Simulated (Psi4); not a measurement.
# PBE0/def2-SVPD run of C2H2S (ethynethiol)

Aim: the vertical electron affinity of C2H2S (ethynethiol) at PBE0/def2-SVPD, from 2 runs. 

The results are computed with Psi4 1.11.

**1. Starting point**

C2H2S: 5 atoms, total charge 0, spin state singlet. As SMILES, `C#CS`. Geometry: relaxed at PBE0-D4/def2-TZVP.

Bond lengths: C1–C2 1.204 Å, C2–S3 1.679 Å, C1–H4 1.064 Å, S3–H5 1.346 Å. Angles: C1–C2–S3 175.2°, C2–C1–H4 179.3°, C2–S3–H5 96.7°.

**2. The energy at PBE0/def2-SVPD**

The input, input.inp:

```
memory 1600 MB

molecule m {
  C     -2.26162423    -0.64628633     0.00359048
  C      0.00132281    -0.42273173     0.04932185
  S      3.17266119    -0.37340988     0.15760316
  H     -4.26473392    -0.81900730    -0.04119603
  H      3.44667148     2.12235141    -0.24755412
  units bohr
  symmetry c1
  no_reorient
  no_com
}

set reference rks
set puream true
set e_convergence 1e-09
set d_convergence 1e-08
set scf_type pk
set dft_radial_points 99
set dft_spherical_points 590

result, w = energy("pbe0/def2-SVPD", return_wfn=True)
```

The run is started by

```
psi4 -i input.inp -o input.out -n 1
```

input.out:

```text
[...]
  Running in c1 symmetry.
[...]
  Nuclear repulsion =   78.999381590977592
[...]
  Multiplicity = 1
[...]
  Nalpha       = 15
  Nbeta        = 15
[...]
    Number of basis functions: 83
[...]
   @RKS iter   1:  -474.92932468236410   -1.77033e-01   6.58536e-03 DIIS/ADIIS
[...]
   @RKS iter  11:  -475.11018134732126   -2.95586e-12   4.73299e-09 DIIS
[...]
    Orbital Energies [Eh]
    ---------------------
    Doubly Occupied:
       1A    -89.055921     2A    -10.268059     3A    -10.246651
       4A     -8.051763     5A     -5.994599     6A     -5.990668
       7A     -5.984489     8A     -0.841141     9A     -0.746059
      10A     -0.559653    11A     -0.505624    12A     -0.420355
      13A     -0.365455    14A     -0.306965    15A     -0.257832
[...]
  @RKS Final Energy:  -475.11018134732126
   => Energetics <=
    Nuclear Repulsion Energy =             78.9993815909775918
    One-Electron Energy =                -809.2004359195864254
    Two-Electron Energy =                 283.0307512717305372
    DFT Exchange-Correlation Energy =     -27.9398782904429730
    Empirical Dispersion Energy =           0.0000000000000000
    VV10 Nonlocal Energy =                  0.0000000000000000
    Total Energy =                       -475.1101813473212587
[...]
 Multipole Moments:
 ------------------------------------------------------------------------------------
     Multipole            Electronic (a.u.)      Nuclear  (a.u.)        Total (a.u.)
 ------------------------------------------------------------------------------------
 L = 1.  Multiply by 2.5417464519 to convert [e a0] to [Debye]
 Dipole X            :        -36.4424093           36.3827081           -0.0597012
 Dipole Y            :         11.4076191          -11.0853223            0.3222968
 Dipole Z            :         -2.6061724            2.5503744           -0.0557980
 Magnitude           :                                                    0.3324949
[...]
```

It took 9.3 s on 1 thread of Intel Xeon 6975P-C (Granite Rapids), shared host; peak memory 0.92 GiB.

**3. The doublet anion: energy and gradient at UPBE0/def2-SVPD**

The input, c2h2s.json:

```json
{
  "schema_name": "qcschema_input",
  "schema_version": 1,
  "molecule": {
    "schema_name": "qcschema_molecule",
    "schema_version": 2,
    "symbols": ["C", "C", "S", "H", "H"],
    "geometry": [-2.26162423, -0.64628633, 0.00359048, 0.00132281, -0.42273173, 0.04932185, 3.17266119, -0.37340988, 0.15760316, -4.26473392, -0.8190073, -0.04119603, 3.44667148, 2.12235141, -0.24755412],
    "molecular_charge": -1,
    "molecular_multiplicity": 2,
    "fix_symmetry": "c1",
    "fix_com": true,
    "fix_orientation": true
  },
  "driver": "gradient",
  "model": {
    "method": "pbe0",
    "basis": "def2-SVPD"
  },
  "keywords": {
    "reference": "uks",
    "puream": true,
    "e_convergence": 1e-09,
    "d_convergence": 1e-08,
    "scf_type": "pk",
    "dft_radial_points": 99,
    "dft_spherical_points": 590,
    "maxiter": 100
  }
}
```

The run is started by

```
psi4 --qcschema c2h2s.json -n 1 --memory 1600MB
```

stdout:

```text
[...]
  Running in c1 symmetry.
[...]
  Nuclear repulsion =   78.999381590977592
[...]
  Multiplicity = 2
[...]
  Nalpha       = 16
  Nbeta        = 15
[...]
    Number of basis functions: 83
[...]
   @UKS iter   1:  -474.61066586389637    1.41625e-01   9.76647e-03 ADIIS/DIIS
[...]
   @UKS iter  20:  -475.06423713239388   -9.43601e-12   6.97935e-09 DIIS
[...]
   @S^2 Observed:                7.513328213E-01
[...]
    Orbital Energies [Eh]
    ---------------------
    Alpha Occupied:
       1A    -88.849732     2A    -10.091370     3A    -10.062668
       4A     -7.847394     5A     -5.789701     6A     -5.785606
       7A     -5.780591     8A     -0.650483     9A     -0.563688
      10A     -0.385433    11A     -0.314360    12A     -0.231199
      13A     -0.182915    14A     -0.128991    15A     -0.074936
      16A      0.100009
    Alpha Virtual:
      17A      0.159178    18A      0.163418    19A      0.183360
      20A      0.184456    21A      0.190233    22A      0.218054
      23A      0.240075    24A      0.271453    25A      0.277463
[...]
  @UKS Final Energy:  -475.06423713239388
   => Energetics <=
    Nuclear Repulsion Energy =             78.9993815909775918
    One-Electron Energy =                -814.8794128679392088
    Two-Electron Energy =                 288.8832769755332492
    DFT Exchange-Correlation Energy =     -28.0674828309654956
    Empirical Dispersion Energy =           0.0000000000000000
    VV10 Nonlocal Energy =                  0.0000000000000000
    Total Energy =                       -475.0642371323938846
[...]
 Multipole Moments:
 ------------------------------------------------------------------------------------
     Multipole            Electronic (a.u.)      Nuclear  (a.u.)        Total (a.u.)
 ------------------------------------------------------------------------------------
 L = 1.  Multiply by 2.5417464519 to convert [e a0] to [Debye]
 Dipole X            :        -38.3972872           36.3827081           -2.0145792
 Dipole Y            :          9.9963519          -11.0853223           -1.0889704
 Dipole Z            :         -2.4221801            2.5503744            0.1281943
 Magnitude           :                                                    2.2936477
[...]
  -Total Gradient:
     Atom            X                  Y                   Z
    ------   -----------------  -----------------  -----------------
       1        0.040753001122    -0.005982997696     0.002492228201
       2       -0.047813539655     0.015549211698    -0.004344855928
       3        0.014071583180     0.041780692858    -0.006431516018
       4        0.004683374916     0.001188519169    -0.000026192758
       5       -0.011694672610    -0.052535973260     0.008310418080
[...]
```

The result, in JSON:

```text
{
 "driver": "gradient",
 "model": {
  "method": "pbe0",
  "basis": "def2-SVPD"
 },
 "success": true,
 "return_result": [0.040753001121725085, -0.005982997695816117, 0.0024922282011998953, -0.04781353965497376, 0.015549211697777239, -0.0043448559276986895, 0.01407158318002022, 0.041780692858479684, -0.006431516018250212, 0.00468337491604906, 0.0011885191692550291, -2.6192758168635047e-05, -0.01169467261018007, -0.05253597326042522, 0.00831041807959694],
 "properties": {
  "calcinfo_nbasis": 83,
  "calcinfo_nmo": 83,
  "calcinfo_nalpha": 16,
  "calcinfo_nbeta": 15,
  "calcinfo_natom": 5,
  "nuclear_repulsion_energy": 78.99938159097759,
  "return_energy": -475.0642371323939,
  "return_gradient": [0.040753001121725085, -0.005982997695816117, 0.0024922282011998953, -0.04781353965497376, 0.015549211697777239, -0.0043448559276986895, 0.01407158318002022, 0.041780692858479684, -0.006431516018250212, 0.00468337491604906, 0.0011885191692550291, -2.6192758168635047e-05, -0.01169467261018007, -0.05253597326042522, 0.00831041807959694],
  "scf_one_electron_energy": -814.8794128679392,
  "scf_two_electron_energy": 288.88327697553325,
  "scf_xc_energy": -28.067482830965496,
  "scf_dipole_moment": [-2.014579156025718, -1.0889704383172294, 0.1281943100402234],
  "scf_total_energy": -475.0642371323939,
  "scf_total_gradient": [0.040753001121725085, -0.005982997695816117, 0.0024922282011998953, -0.04781353965497376, 0.015549211697777239, -0.0043448559276986895, 0.01407158318002022, 0.041780692858479684, -0.006431516018250212, 0.00468337491604906, 0.0011885191692550291, -2.6192758168635047e-05, -0.01169467261018007, -0.05253597326042522, 0.00831041807959694],
  "scf_iterations": 20
 }
}
```

Run time: 24 s. Hardware: 1 thread of Intel Xeon 6975P-C (Granite Rapids), shared host; peak memory 0.92 GiB.

**4. Outcome**

Level: PBE0/def2-SVPD.

```
                                         quantity          value
                      singlet C2H2S: total energy  -475.11018 Eh
                     singlet C2H2S: dipole moment         0.85 D
                       singlet C2H2S: HOMO energy       -7.02 eV
                       singlet C2H2S: LUMO energy       -0.34 eV
                     singlet C2H2S: HOMO–LUMO gap        6.68 eV
                      doublet anion: total energy  -475.06424 Eh
doublet anion: HOMO energy (highest over α and β)        2.72 eV
 doublet anion: LUMO energy (lowest over α and β)        4.33 eV
                              doublet anion: ⟨S²⟩          0.751
          doublet anion: largest force on an atom     2.800 eV/Å
vertical electron affinity (to the doublet anion)      -1.250 eV
```

In words: The anion lies 1.25 eV (29 kcal/mol) above the neutral: the electron isn't bound at this level, and such a value depends on the basis. The HOMO (doublet anion) lies at positive energy, 2.72 eV; only total energies tell whether the electron is bound.
